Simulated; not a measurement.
InAgO2 (R-3m, No. 166) was calculated with r²SCAN (PAW).

Settings: plane-wave cutoff 560 eV, 12×12×12 k mesh, Fermi–Dirac smearing 0.01 eV, no spin polarisation, scalar-relativistic PAW data made under PBE.

Cell (measured lattice):

```yaml
crystal:
  lattice:
    - [1.63840, 0.94593, 6.29263]
    - [-1.63840, 0.94593, 6.29263]
    - [0.00000, -1.89186, 6.29263]
  atoms:
    - { symbol: Ag, position: [0.00000, 0.00000, 0.00000] }
    - { symbol: O, position: [0.11000, 0.11000, 0.11000] }
    - { symbol: O, position: [0.89000, 0.89000, 0.89000] }
    - { symbol: In, position: [0.50000, 0.50000, 0.50000] }
```

Task: What does this level give for the band gap and smallest direct gap on the k points sampled?

Result: 
- band gap: 0.76 eV
- smallest direct gap on the k points sampled: 1.55 eV

Note: cell and atoms aren't relaxed at this level (largest force component 0.03 eV/Å, pressure 1.2 GPa).

Spin–orbit coupling is not included.

Static lattice: no zero-point or thermal effects.

It cost around 30 core-seconds (rough) of CPU time.
